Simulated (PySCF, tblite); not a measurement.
# CH₆N₂: bond homolysis, part 3 of 3

tblite 0.8.0 and PySCF 2.14.0. Atoms count from 0. The steps go on from the part before.

## Step 27: Harmonic vibrations (CH₅N₂ radical, CN[NH]): PBE0-D3(BJ)/def2-SVP

The job: settings as JSON, then the geometry in Å.

```
{"job": {"xc": "PBE0", "basis": "def2-SVP", "d3": "d3bj", "grid": 2, "kind": "hessian"}, "charge": 0, "multiplicity": 2}
C     -1.061683     0.218623    -0.208061
N      0.211645    -0.439674    -0.127781
N      1.294591     0.330926    -0.091046
H     -1.839668    -0.503889    -0.495418
H     -1.358629     0.701465     0.742871
H     -1.002215     1.000039    -0.979135
H      0.213106    -1.349638     0.331048
H      2.076901    -0.297402     0.124667
```

What it wrote:

```text
coarse grid: 6312 points
cycle   1  E = -150.2088897541  dE =  1.936e-01  |g| = 2.423e-01  |ddm| = 1.957e+00
cycle   2  E = -150.1934729619  dE =  1.542e-02  |g| = 3.338e-01  |ddm| = 6.233e-01
cycle   3  E = -150.2412174824  dE = -4.774e-02  |g| = 3.935e-02  |ddm| = 3.523e-01
cycle   4  E = -150.2418747342  dE = -6.573e-04  |g| = 2.665e-02  |ddm| = 5.496e-02
cycle   5  E = -150.2422058742  dE = -3.311e-04  |g| = 6.400e-03  |ddm| = 2.512e-02
cycle   6  E = -150.2422397681  dE = -3.389e-05  |g| = 2.208e-03  |ddm| = 1.143e-02
cycle   7  E = -150.2422436538  dE = -3.886e-06  |g| = 8.931e-04  |ddm| = 3.955e-03
final grid: 60056 points
cycle   8  E = -150.2551061934  dE = -1.119e-05  |g| = 4.010e-03  |ddm| = 8.942e-03
cycle   9  E = -150.2551044919  dE =  1.702e-06  |g| = 4.494e-03  |ddm| = 7.759e-03
cycle  10  E = -150.2551143482  dE = -9.856e-06  |g| = 5.009e-04  |ddm| = 4.026e-03
cycle  11  E = -150.2551144522  dE = -1.040e-07  |g| = 1.186e-04  |ddm| = 4.847e-04
cycle  12  E = -150.2551144592  dE = -6.946e-09  |g| = 2.631e-05  |ddm| = 1.200e-04
cycle  13  E = -150.2551144601  dE = -9.128e-10  |g| = 1.127e-05  |ddm| = 6.504e-05
cycle  14  E = -150.2551144602  dE = -1.123e-10  |g| = 6.174e-06  |ddm| = 2.516e-05
cycle  15  E = -150.2551144602  dE = -2.592e-11  |g| = 8.874e-07  |ddm| = 8.980e-06
converged SCF energy = -150.2551144602

mode    cm-1
  1     174.6
  2     390.9
  3     516.1
  4     627.7
  5    1022.4
  6    1123.7
  7    1142.8
  8    1364.3
  9    1379.4
 10    1428.3
 11    1454.9
 12    1485.6
 13    1565.9
 14    3013.7
 15    3119.9
 16    3173.1
 17    3466.4
 18    3534.5
ZPE 179.344  H(298)-E 192.919  G(298)-E 111.553 kJ/mol  S 272.90 J/(mol K)
```

Run time: 75 s. Hardware: 1 thread of Intel Xeon Platinum 8375C at 2.90GHz, shared host; peak memory 1.1 GiB.

Zero-point energy 179.34 kJ/mol (xTB gave 171.15).

## Step 28: Single point (CH5N2 radical, CN[NH]): M06-2X/def2-TZVP

Geometry: PBE0-D3(BJ)/def2-SVP.

Settings changed since step 27:

```diff
@@ -1,2 +1,2 @@
-{"job": {"xc": "PBE0", "basis": "def2-SVP", "d3": "d3bj", "grid": 2, "kind": "hessian"}, "charge": 0, "multiplicity": 2}
+{"job": {"kind": "sp", "xc": "M06-2X", "basis": "def2-TZVP", "grid": 3}, "charge": 0, "multiplicity": 2}
 C     -1.061683     0.218623    -0.208061
```

What it wrote:

```text
coarse grid: 27784 points
cycle   1  E = -150.4918635044  dE =  2.760e-01  |g| = 2.391e-01  |ddm| = 1.409e+00
cycle   2  E = -150.4943063333  dE = -2.443e-03  |g| = 2.726e-01  |ddm| = 4.457e-01
cycle   3  E = -150.5227761694  dE = -2.847e-02  |g| = 3.461e-02  |ddm| = 2.090e-01
cycle   4  E = -150.5235025872  dE = -7.264e-04  |g| = 1.498e-02  |ddm| = 4.072e-02
cycle   5  E = -150.5236637632  dE = -1.612e-04  |g| = 6.052e-03  |ddm| = 1.788e-02
cycle   6  E = -150.5237084507  dE = -4.469e-05  |g| = 2.869e-03  |ddm| = 1.127e-02
cycle   7  E = -150.5237204325  dE = -1.198e-05  |g| = 1.038e-03  |ddm| = 6.471e-03
cycle   8  E = -150.5237217230  dE = -1.290e-06  |g| = 3.814e-04  |ddm| = 2.353e-03
final grid: 90968 points
cycle   9  E = -150.5241337765  dE = -4.577e-06  |g| = 7.327e-04  |ddm| = 5.365e-03
cycle  10  E = -150.5241339284  dE = -1.518e-07  |g| = 6.458e-04  |ddm| = 1.063e-03
cycle  11  E = -150.5241341194  dE = -1.911e-07  |g| = 1.995e-04  |ddm| = 4.527e-04
cycle  12  E = -150.5241341457  dE = -2.624e-08  |g| = 8.955e-05  |ddm| = 2.324e-04
cycle  13  E = -150.5241341537  dE = -7.981e-09  |g| = 3.563e-05  |ddm| = 1.099e-04
converged SCF energy = -150.5241341537
```

Run time: 13 s. Hardware: 1 thread of Intel Xeon Platinum 8375C at 2.90GHz, shared host.

## Step 29: Optimising the geometry with GFN2-xTB

This step treats CH5N2 radical, labelled `C[N]N` (the label fixes atoms and charge, not where charge and spin sit).

The job: settings as JSON, then the geometry in Å.

```
{"job": {"kind": "relax", "xc": "GFN2-xTB", "basis": "xTB"}, "charge": 0, "multiplicity": 2}
C     -1.022000     0.220600    -0.154300
N      0.156200    -0.552200    -0.193300
N      1.323300     0.213300     0.043400
H     -1.906300    -0.415800    -0.349100
H     -1.220600     0.770400     0.814100
H     -1.010500     0.973000    -0.963800
H      1.515200     0.375500     1.020400
H      2.121900    -0.220200    -0.382700
```

What it wrote:

```text
step      E/eV     max force
  0    -283.60185    1.793
  1    -283.68205    0.797
  2    -283.71322    0.802
  3    -283.76225    0.719
  4    -283.79960    0.574
  5    -283.82650    0.594
  6    -283.84834    0.479
  7    -283.87608    0.638
  8    -283.90607    0.771
  9    -283.93773    0.641
 10    -283.96512    0.506
 11    -283.98225    0.369
 12    -283.99519    0.320
 13    -284.00795    0.289
 14    -284.01428    0.214
 15    -284.01753    0.257
 16    -284.02069    0.180
 17    -284.02377    0.164
 18    -284.02564    0.148
 19    -284.02637    0.089
 20    -284.02709    0.079
 21    -284.02754    0.055
 22    -284.02774    0.034
 23    -284.02780    0.025
 24    -284.02789    0.027
 25    -284.02797    0.025
 26    -284.02804    0.025
 27    -284.02808    0.020
 28    -284.02811    0.017
 29    -284.02815    0.020
 30    -284.02819    0.015
 31    -284.02821    0.012
 32    -284.02822    0.009
```

Step by step:

| step | energy from step 0 (eV) | largest force (eV/Å) |
| --- | --- | --- |
| 0 | 0.0000 | 1.7930 |
| 1 | -0.0802 | 0.7968 |
| 2 | -0.1114 | 0.8020 |
| 3 | -0.1604 | 0.7191 |
| 4 | -0.1977 | 0.5738 |
| 5 | -0.2246 | 0.5938 |
| 6 | -0.2465 | 0.4787 |
| 7 | -0.2742 | 0.6376 |
| 8 | -0.3042 | 0.7715 |
| 9 | -0.3359 | 0.6408 |
| 10 | -0.3633 | 0.5057 |
| 11 | -0.3804 | 0.3694 |
| 12 | -0.3933 | 0.3199 |
| 13 | -0.4061 | 0.2893 |
| 14 | -0.4124 | 0.2141 |
| 15 | -0.4157 | 0.2571 |
| 16 | -0.4188 | 0.1802 |
| 17 | -0.4219 | 0.1642 |
| 18 | -0.4238 | 0.1483 |
| 19 | -0.4245 | 0.0885 |
| 20 | -0.4252 | 0.0789 |
| 21 | -0.4257 | 0.0555 |
| 22 | -0.4259 | 0.0336 |
| 23 | -0.4260 | 0.0250 |
| 24 | -0.4260 | 0.0274 |
| 25 | -0.4261 | 0.0252 |
| 26 | -0.4262 | 0.0251 |
| 27 | -0.4262 | 0.0205 |
| 28 | -0.4263 | 0.0171 |
| 29 | -0.4263 | 0.0203 |
| 30 | -0.4263 | 0.0154 |
| 31 | -0.4264 | 0.0122 |
| 32 | -0.4264 | 0.0088 |

Close pairs (by a distance rule), those that changed most:

| bond | before (Å) | after (Å) | change (Å) |
| --- | --- | --- | --- |
| N1–N2 | 1.416 | 1.340 | -0.076 |
| C0–H4 | 1.131 | 1.102 | -0.030 |
| C0–H3 | 1.107 | 1.090 | -0.017 |
| N2–H6 | 1.009 | 1.022 | +0.013 |
| C0–N1 | 1.410 | 1.419 | +0.009 |
| C0–H5 | 1.105 | 1.099 | -0.006 |
| N2–H7 | 1.004 | 1.010 | +0.006 |

The next job starts from the end point, and lists it.

## Step 30: Harmonic vibrations with GFN2-xTB

The job: settings as JSON, then the geometry in Å.

```
{"job": {"kind": "ir", "xc": "GFN2-xTB", "basis": "xTB"}, "charge": 0, "multiplicity": 2}
C     -0.984206     0.247888    -0.171969
N      0.217767    -0.407260    -0.545420
N      1.320038     0.120370     0.004474
H     -1.799460    -0.470023    -0.259196
H     -0.955642     0.653684     0.851795
H     -1.199624     1.082314    -0.853620
H      1.233257     0.620800     0.891169
H      2.124977    -0.483234    -0.082608
```

What it wrote:

```text
mode    cm-1     km/mol
  1     102.2     11.86
  2     394.6     20.56
  3     463.7     10.40
  4     665.2    188.38
  5    1015.2     22.30
  6    1045.0      1.11
  7    1057.2      1.07
  8    1231.4      2.41
  9    1327.6     25.84
 10    1393.9      2.28
 11    1451.1      1.94
 12    1461.8     16.38
 13    1473.4     11.95
 14    2838.3     84.15
 15    2873.7     48.44
 16    3003.2     23.16
 17    3198.5     34.12
 18    3434.6      2.09
ZPE 170.054  H(298)-E 184.091  G(298)-E 101.647 kJ/mol  S 276.52 J/(mol K)
```

Which atoms move in the most intense modes:

| cm⁻¹ | km/mol | atoms |
| --- | --- | --- |
| 395 | 20.6 | H7 49 %, H6 34 % |
| 665 | 188.4 | H6 41 %, H7 37 %, N2 20 % |
| 1015 | 22.3 | C0 37 %, N1 19 %, N2 16 %, H3 15 % |
| 1328 | 25.8 | N1 56 %, N2 25 % |
| 2838 | 84.2 | H4 77 %, H5 15 % |
| 2874 | 48.4 | H5 77 %, H4 17 % |
| 3003 | 23.2 | H3 93 % |
| 3198 | 34.1 | H6 93 % |

## Step 31: Geometry optimisation at PBE0-D3(BJ)/def2-SVP

This step treats CH5N2 radical, labelled `C[N]N` (the label fixes atoms and charge, not where charge and spin sit).

Settings changed since step 30:

```diff
@@ -1,2 +1,2 @@
-{"job": {"kind": "ir", "xc": "GFN2-xTB", "basis": "xTB"}, "charge": 0, "multiplicity": 2}
+{"job": {"xc": "PBE0", "basis": "def2-SVP", "d3": "d3bj", "grid": 1, "kind": "geom"}, "charge": 0, "multiplicity": 2}
 C     -0.984206     0.247888    -0.171969
```

What it wrote:

```text
step   0  E = -150.25693001  max force = 0.014661
step   1  E = -150.25828844  max force = 0.003000
step   2  E = -150.25835053  max force = 0.001146
step   3  E = -150.25837388  max force = 0.000652
step   4  E = -150.25838236  max force = 0.000531
step   5  E = -150.25838673  max force = 0.000576
step   6  E = -150.25838758  max force = 0.000377
optimisation converged
```

Run time: 16 s. Hardware: 1 thread of Intel Xeon Platinum 8375C at 2.90GHz, shared host.

The steps of the relaxation:

| step | energy from step 0 (eV) | largest force component (eV/Å) |
| --- | --- | --- |
| 0 | 0.0000 | 0.7539 |
| 1 | -0.0370 | 0.1543 |
| 2 | -0.0387 | 0.0589 |
| 3 | -0.0393 | 0.0335 |
| 4 | -0.0395 | 0.0273 |
| 5 | -0.0396 | 0.0296 |
| 6 | -0.0397 | 0.0194 |

Distances of close pairs at the start and the end, largest changes first:

| bond | before (Å) | after (Å) | change (Å) |
| --- | --- | --- | --- |
| C0–H4 | 1.102 | 1.113 | +0.012 |
| C0–H5 | 1.099 | 1.110 | +0.011 |
| C0–N1 | 1.419 | 1.430 | +0.011 |
| C0–H3 | 1.090 | 1.099 | +0.009 |
| N1–N2 | 1.340 | 1.332 | -0.008 |
| N2–H7 | 1.010 | 1.014 | +0.004 |
| N2–H6 | 1.022 | 1.024 | +0.002 |

The final coordinates are the input of the step that follows.

| at the end point | value |
| --- | --- |
| point group (found at 0.08 Å tolerance) | C1 |
| rotational constants (GHz, main isotopes) | 47.484, 10.610, 9.236 |
| dipole moment (D) | 2.16 |
| ⟨S²⟩ | 0.754 |

## Step 32: Harmonic vibrations (CH5N2 radical, C[N]N): PBE0-D3(BJ)/def2-SVP

The job: settings as JSON, then the geometry in Å.

```
{"job": {"xc": "PBE0", "basis": "def2-SVP", "d3": "d3bj", "grid": 2, "kind": "hessian"}, "charge": 0, "multiplicity": 2}
C     -0.982417     0.123969    -0.078276
N      0.234452    -0.543866    -0.419897
N      1.288729     0.222154    -0.145739
H     -1.829910    -0.561143    -0.217241
H     -0.994749     0.476764     0.977392
H     -1.156184     1.015687    -0.715200
H      1.223961     0.903137     0.616578
H      2.173343    -0.272534    -0.181662
```

What it wrote:

```text
coarse grid: 6312 points
cycle   1  E = -150.2215730992  dE =  1.828e-01  |g| = 1.918e-01  |ddm| = 1.955e+00
cycle   2  E = -150.2252532084  dE = -3.680e-03  |g| = 1.989e-01  |ddm| = 4.946e-01
cycle   3  E = -150.2442855624  dE = -1.903e-02  |g| = 4.730e-02  |ddm| = 2.787e-01
cycle   4  E = -150.2451958672  dE = -9.103e-04  |g| = 2.349e-02  |ddm| = 4.593e-02
cycle   5  E = -150.2454329071  dE = -2.370e-04  |g| = 5.253e-03  |ddm| = 1.997e-02
cycle   6  E = -150.2454589900  dE = -2.608e-05  |g| = 1.883e-03  |ddm| = 1.014e-02
cycle   7  E = -150.2454618751  dE = -2.885e-06  |g| = 6.857e-04  |ddm| = 3.186e-03
final grid: 60056 points
cycle   8  E = -150.2584054466  dE = -1.118e-05  |g| = 4.083e-03  |ddm| = 9.918e-03
cycle   9  E = -150.2584039411  dE =  1.506e-06  |g| = 4.571e-03  |ddm| = 7.753e-03
cycle  10  E = -150.2584135941  dE = -9.653e-06  |g| = 3.970e-04  |ddm| = 3.869e-03
cycle  11  E = -150.2584136625  dE = -6.840e-08  |g| = 1.212e-04  |ddm| = 4.397e-04
cycle  12  E = -150.2584136700  dE = -7.578e-09  |g| = 2.440e-05  |ddm| = 1.264e-04
cycle  13  E = -150.2584136710  dE = -9.466e-10  |g| = 1.164e-05  |ddm| = 6.651e-05
cycle  14  E = -150.2584136711  dE = -1.322e-10  |g| = 6.379e-06  |ddm| = 2.547e-05
cycle  15  E = -150.2584136711  dE = -3.195e-11  |g| = 1.129e-06  |ddm| = 1.158e-05
converged SCF energy = -150.2584136711

mode    cm-1
  1     162.8
  2     452.8
  3     476.0
  4     631.2
  5    1019.8
  6    1054.7
  7    1105.7
  8    1304.7
  9    1384.7
 10    1415.1
 11    1451.3
 12    1453.4
 13    1631.4
 14    2948.4
 15    3017.6
 16    3157.7
 17    3441.3
 18    3655.3
ZPE 178.029  H(298)-E 191.614  G(298)-E 110.235 kJ/mol  S 272.95 J/(mol K)
```

Wall time 76 s (1 thread of Intel Xeon Platinum 8375C at 2.90GHz, shared host); peak memory 1.1 GiB.

Zero-point energy 178.03 kJ/mol (xTB gave 170.05).

## Step 33: Single point (CH5N2 radical, C[N]N): M06-2X/def2-TZVP

Geometry: PBE0-D3(BJ)/def2-SVP.

Settings changed since step 32:

```diff
@@ -1,2 +1,2 @@
-{"job": {"xc": "PBE0", "basis": "def2-SVP", "d3": "d3bj", "grid": 2, "kind": "hessian"}, "charge": 0, "multiplicity": 2}
+{"job": {"kind": "sp", "xc": "M06-2X", "basis": "def2-TZVP", "grid": 3}, "charge": 0, "multiplicity": 2}
 C     -0.982417     0.123969    -0.078276
```

What it wrote:

```text
coarse grid: 27784 points
cycle   1  E = -150.5047084083  dE =  2.656e-01  |g| = 1.879e-01  |ddm| = 1.404e+00
cycle   2  E = -150.5179795459  dE = -1.327e-02  |g| = 1.359e-01  |ddm| = 3.036e-01
cycle   3  E = -150.5251227463  dE = -7.143e-03  |g| = 5.445e-02  |ddm| = 1.290e-01
cycle   4  E = -150.5264468392  dE = -1.324e-03  |g| = 1.371e-02  |ddm| = 3.331e-02
cycle   5  E = -150.5265853164  dE = -1.385e-04  |g| = 5.148e-03  |ddm| = 1.636e-02
cycle   6  E = -150.5266207511  dE = -3.543e-05  |g| = 2.624e-03  |ddm| = 9.380e-03
cycle   7  E = -150.5266298644  dE = -9.113e-06  |g| = 9.511e-04  |ddm| = 4.954e-03
final grid: 90968 points
cycle   8  E = -150.5271389610  dE = -4.928e-06  |g| = 9.376e-04  |ddm| = 5.790e-03
cycle   9  E = -150.5271394980  dE = -5.370e-07  |g| = 7.112e-04  |ddm| = 1.284e-03
cycle  10  E = -150.5271397872  dE = -2.892e-07  |g| = 2.039e-04  |ddm| = 5.229e-04
cycle  11  E = -150.5271398895  dE = -1.023e-07  |g| = 6.691e-05  |ddm| = 5.558e-04
cycle  12  E = -150.5271399000  dE = -1.046e-08  |g| = 3.621e-05  |ddm| = 1.752e-04
cycle  13  E = -150.5271399016  dE = -1.632e-09  |g| = 1.223e-05  |ddm| = 7.583e-05
converged SCF energy = -150.5271399016
```

It took 12 s on 1 thread of Intel Xeon Platinum 8375C at 2.90GHz, shared host.

## Step 34: Bond homolysis: M06-2X/def2-TZVP

This step combines the energies above: geometries from PBE0-D3(BJ)/def2-SVP, zero-point and thermal terms from PBE0-D3(BJ)/def2-SVP.

The job: settings as JSON, then the geometry in Å.

```
{"job": {"kind": "bd", "cap": 8, "geom": {"xc": "PBE0", "basis": "def2-SVP", "d3": "d3bj", "grid": 1}, "hess": 1, "level": {"xc": "M06-2X", "basis": "def2-TZVP", "grid": 3}}, "charge": 0, "multiplicity": 1}
C     -1.038236     0.226734    -0.149031
N      0.166884    -0.560887    -0.170299
N      1.305885     0.220957     0.040208
H     -1.903852    -0.430462    -0.328543
H     -1.217406     0.774221     0.802764
H     -0.999488     0.974721    -0.954995
H      0.090815    -1.333476     0.492908
H      1.514781     0.369676     1.031418
H      2.110425    -0.229245    -0.387766
```

Output (the driver's rows laid out field by field):

```text
homolysis bond by bond, M06-2X/def2-TZVP // PBE0-D3(BJ)/def2-SVP

row 1
  atoms                   0 1
  elements                C N
  length                  1.4398
  fragments               formula CH3, charge 0, multiplicity 2, smiles [CH3], kept yes, pieces 1, point_group D3h, largest_spin C 1.111; formula H3N2, charge 0, multiplicity 2, smiles [NH]N, kept yes, pieces 1, point_group C1, largest_spin N 0.748
  electronic              300.82
  zero_kelvin             268.34
  enthalpy                276.1
  free_energy             227.01

row 2
  atoms                   1 2
  elements                N N
  length                  1.3975
  fragments               formula CH4N, charge 0, multiplicity 2, smiles C[NH], kept yes, pieces 1, point_group Cs, largest_spin N 0.984; formula H2N, charge 0, multiplicity 2, smiles [NH2], kept yes, pieces 1, point_group C2v, largest_spin N 1.066
  electronic              304.18
  zero_kelvin             268.14
  enthalpy                275.97
  free_energy             224.76

row 3
  atoms                   0 3
  elements                C H
  length                  1.1016
  fragments               formula CH5N2, charge 0, multiplicity 2, smiles [CH2]NN, kept yes, pieces 1, point_group C1, largest_spin C 0.825; formula H, charge 0, multiplicity 2, smiles [H], kept yes, pieces 1
  electronic              415.59
  zero_kelvin             379.69
  enthalpy                385.86
  free_energy             350.67

row 4
  atoms                   2 7
  elements                N H
  length                  1.0238
  fragments               formula CH5N2, charge 0, multiplicity 2, smiles CN[NH], kept yes, pieces 1, point_group C1, largest_spin N 0.7; formula H, charge 0, multiplicity 2, smiles [H], kept yes, pieces 1
  electronic              359.5
  zero_kelvin             324.06
  enthalpy                330.2
  free_energy             294.56

row 5
  atoms                   1 6
  elements                N H
  length                  1.021
  fragments               formula CH5N2, charge 0, multiplicity 2, smiles C[N]N, kept yes, pieces 1, point_group C1, largest_spin N 0.727; formula H, charge 0, multiplicity 2, smiles [H], kept yes, pieces 1
  electronic              351.61
  zero_kelvin             314.85
  enthalpy                321.01
  free_energy             285.35
```

Wall time 8.3 min (1 thread of Intel Xeon Platinum 8375C at 2.90GHz, shared host).

Some single points behind these values are not shown above.

Dissociation energies (kJ/mol, gas phase, 298 K for the thermal columns):

| bond | fragments | electronic | enthalpy | free energy |
| --- | --- | --- | --- | --- |
| C0–N1 | [CH3] + [NH]N | 300.8 | 276.1 | 227.0 |
| N1–N2 | C[NH] + [NH2] | 304.2 | 276.0 | 224.8 |
| C0–H3 | [CH2]NN + [H] | 415.6 | 385.9 | 350.7 |
| N2–H7 | CN[NH] + [H] | 359.5 | 330.2 | 294.6 |
| N1–H6 | C[N]N + [H] | 351.6 | 321.0 | 285.4 |

## Step 35: Results

What follows sums up all 3 parts.

| quantity | value |
| --- | --- |
| strongest single infrared mode (GFN2-xTB) | 2870 cm⁻¹, 97 km/mol |
| zero-point energy (GFN2-xTB) | 49.2 kcal/mol |
| point group | C1 |
| rotational constants (main isotopes) | 40.04, 9.63, 8.62 GHz |
| bond enthalpy (ΔH), C0–N1 (M06-2X/def2-TZVP) | 276.1 kJ/mol |
| bond enthalpy (ΔH), N1–N2 (M06-2X/def2-TZVP) | 276.0 kJ/mol |
| bond enthalpy (ΔH), C0–H3 (M06-2X/def2-TZVP) | 385.9 kJ/mol |
| bond enthalpy (ΔH), N2–H7 (M06-2X/def2-TZVP) | 330.2 kJ/mol |
| bond enthalpy (ΔH), N1–H6 (M06-2X/def2-TZVP) | 321.0 kJ/mol |

In words: All 21 modes are real, so the xTB geometry is a minimum. The strongest single mode, at 2870 cm⁻¹, moves mainly H4. GFN2-xTB is a fitted tight-binding method: band positions and strengths are rough. Its intensities can rank the bands wrongly. Over 6 steps the energy fell by 0.025 eV; of the close pairs, N1–N2 changed most, 1.420 to 1.397 Å (PBE0/def2-SVP). At M06-2X/def2-TZVP the bond enthalpy (ΔH) runs from 276.0 kJ/mol (N1–N2) to 385.9 kJ/mol (C0–H3).
